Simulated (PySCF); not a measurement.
One of the candidates below gave these computed data.

All candidates are C6H12.

* Dipole: 0.41 D [PBE0/pcSseg-2]
* Rotational structure: rotational constants A, B, C: 6.872, 1.993, 1.714 GHz [PBE0-D3(BJ)/def2-TZVP]
* 13C NMR: chemical shifts (computed TMS as zero) by class: 153.7 (1 C), 125.5 (1 C), 50.4 (1 C), 32.6 (1 C), 24.9 (2 C) ppm [GIAO PBE0/pcSseg-2]
* 1H NMR: chemical shifts (computed TMS as zero) by class: 6.17 (1 H), 5.37 (1 H), 5.35 (1 H), 2.02 (2 H), 1.58 (1 H), 0.89 (6 H) ppm [GIAO PBE0/pcSseg-2]

Electronic properties: PySCF, gas phase, density fitting. Levels stand in brackets. One conformer (not necessarily the lowest) at the PBE0-D3(BJ)/def2-TZVP geometry, without solvent, vibrations or thermal averaging. NMR values are class means; diastereotopic atoms form classes of their own.

Question: Which candidate is it?
A. `CC/C=C\CC` (cis-3-hexene)
B. `CC/C=C/CC` (trans-3-hexene)
C. `C=CCC(C)C` (4-methyl-1-pentene)

Answer: C. It is `C=CCC(C)C`. Numbering: `[CH2:1]=[CH:2][CH2:3][CH:4]([CH3:5])[CH3:6]`. Its formula, C6H12, gives 1 degree of unsaturation: 0 rings and 1 π bond in the structure found. 6 carbons fall into 5 classes; from least to most shielded: alkene CH carbon [C2] (153.7 ppm), terminal =CH2 carbon [C1] (125.5 ppm), allylic carbon [C3] (50.4 ppm), sp3 CH carbon [C4] (32.6 ppm), methyl carbon [C5/C6] (24.9 ppm, 2 C, up to 3.4 ppm apart in this geometry). Hydrogen classes from least to most shielded: 1 H on an alkene CH carbon, C2 (6.17 ppm), 1 H on a terminal =CH2 carbon, C1 (5.37 ppm), 1 H on a terminal =CH2 carbon, C1 (5.35 ppm), 2 H on an allylic carbon, C3 (2.02 ppm, a mean of values up to 0.8 ppm apart in this geometry), 1 H on an sp3 CH carbon, C4 (1.58 ppm), 6 H on 2 methyl carbons, C5/C6 (0.89 ppm, a mean of values up to 1.1 ppm apart in this geometry). The optimised geometry has point group C1 and is an asymmetric top.

The others, at the same levels:
- `CC/C=C\CC` fails: it has 3 carbon classes against 5; its computed 13C shifts are 143.2 (2 C), 25.3 (2 C), 17.0 (2 C) ppm, 1H shifts are 5.79 (2 H), 2.19 (4 H), 0.94 (6 H) ppm and rotational constant A is 8.678 GHz (against 6.872 GHz).
- `CC/C=C/CC` fails: it has 3 carbon classes against 5; its computed 13C shifts are 144.8 (2 C), 32.5 (2 C), 17.6 (2 C) ppm, 1H shifts are 5.82 (2 H), 2.08 (4 H), 0.96 (6 H) ppm and rotational constant A is 9.427 GHz (against 6.872 GHz).

Each candidate is one conformer, not necessarily the lowest. Dipoles, sizes and rotational constants follow the conformer. The torsions of the flexible species, by atom-mapped SMILES:
- `[CH2:1]=[CH:2][CH2:3][CH:4]([CH3:5])[CH3:6]`: C1–C2–C3–C4 -120°, C2–C3–C4–C5 63°
- `[CH3:1][CH2:2]/[CH:3]=[CH:4]\[CH2:5][CH3:6]`: C1–C2–C3–C4 117°, C3–C4–C5–C6 117°
- `[CH3:1][CH2:2]/[CH:3]=[CH:4]/[CH2:5][CH3:6]`: C1–C2–C3–C4 -119°, C3–C4–C5–C6 -119°

Wall time of the runs with 18 atoms in the input: PBE0/pcSseg-2 NMR shielding (3 runs), 28 s to 3.5 min each; PBE0-D3(BJ)/def2-TZVP geometry optimisation (3 runs), 98 s to 8 min each. They ran on 2 threads of various AMD EPYC and Intel Xeon processors. This isn't a like-for-like benchmark. The hosts were shared with other jobs.
